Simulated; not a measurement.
# SiH₅ (doublet): trial inputs and their diagnosis at distance H1–H2 along a hydrogen transfer = 0.840 Å

2 inputs are run for SiH₅ (doublet) as typed; the log has to tell whether the result can be used and what must change.

Program: an electronic-structure code, Gaussian basis. Level of theory: the settings change from run to run. These are calculated values, not measurements.

### Step 1. The system

The geometry derives from fragments relaxed apart (PBE0/def2-TZVP) and kept rigid, so it is no stationary point. A hydrogen atom is moved between rigid fragments.

6 atoms, charge 0, spin multiplicity 2.

Atoms are counted from 1 here; the program's logs count them from 0.

Bond lengths: H1–H2 0.840 Å, H2–Si3 1.678 Å, Si3–H4 1.486 Å, Si3–H5 1.486 Å, Si3–H6 1.486 Å. Angles: H1–H2–Si3 180.0°, H2–Si3–H4 107.6°, H2–Si3–H5 107.6°, H2–Si3–H6 107.6°, H4–Si3–H5 111.3°, H4–Si3–H6 111.3°, H5–Si3–H6 111.3°.

### Step 2. Try 1

The input, in.yaml:

```yaml
crystal:
  periodic: [false, false, false]
  atoms:
    - {symbol: H, position_ang: [-2.431399, 0.000000, -0.000001]}
    - {symbol: H, position_ang: [-1.591399, 0.000000, -0.000001]}
    - {symbol: Si, position_ang: [0.086601, 0.000000, 0.000000]}
    - {symbol: H, position_ang: [0.536575, -1.416253, 0.000001]}
    - {symbol: H, position_ang: [0.536575, 0.708126, -1.226511]}
    - {symbol: H, position_ang: [0.536574, 0.708127, 1.226511]}
basis:
  gaussian: {orbitals: "6-31G*"}
magnetization: {spin_polarized: false, initial_magnetization: 1}
correlation: {method: sc_nevpt2, electrons: outside_noble_gas, active_space: {window: {electrons: 3, orbitals: 3}, places: [1, 2]}}
accuracy: high
```

Started as:

```sh
dft run in.yaml --threads 1 --pin off --events-out ev --progress --plain --max-ram 2393MiB
```

The program printed:

```text
Error: invalid value for `correlation.active_space`: name one of window, places and ras
```

Wall time 0.03 s (1 thread of Arm Neoverse V1, shared host).

What is wrong: The run was refused. The active space is defined twice. Cure: keep one definition.

### Step 3. Try 2

The input, in.yaml:

```yaml
crystal:
  periodic: [false, false, false]
  atoms:
    - {symbol: H, position_ang: [-2.431399, 0.000000, -0.000001]}
    - {symbol: H, position_ang: [-1.591399, 0.000000, -0.000001]}
    - {symbol: Si, position_ang: [0.086601, 0.000000, 0.000000]}
    - {symbol: H, position_ang: [0.536575, -1.416253, 0.000001]}
    - {symbol: H, position_ang: [0.536575, 0.708126, -1.226511]}
    - {symbol: H, position_ang: [0.536574, 0.708127, 1.226511]}
basis:
  gaussian: {orbitals: cc-pVDZ}
magnetization: {spin_polarized: false, initial_magnetization: 1}
correlation: {method: sc_nevpt2, electrons: all, active_space: {window: {electrons: 3, orbitals: 3}, places: [1, 2]}}
scf: {lower_state_search: off}
```

Same command.

The program printed:

```text
Error: invalid value for `correlation.active_space`: name one of window, places and ras
```

Wall time 0.03 s (1 thread of Arm Neoverse V1, shared host).

**Diagnosis.** The run was refused. The active space is defined twice. Cure: keep one definition.

### Step 4. How the runs ended

| try | level | ended | cause | time |
| --- | --- | --- | --- | --- |
| 1 | NEVPT2(3,3)/6-31G* | refused | the active space is defined twice | 0.03 s |
| 2 | NEVPT2(3,3)/cc-pVDZ | refused | the active space is defined twice | 0.03 s |

2 refused.
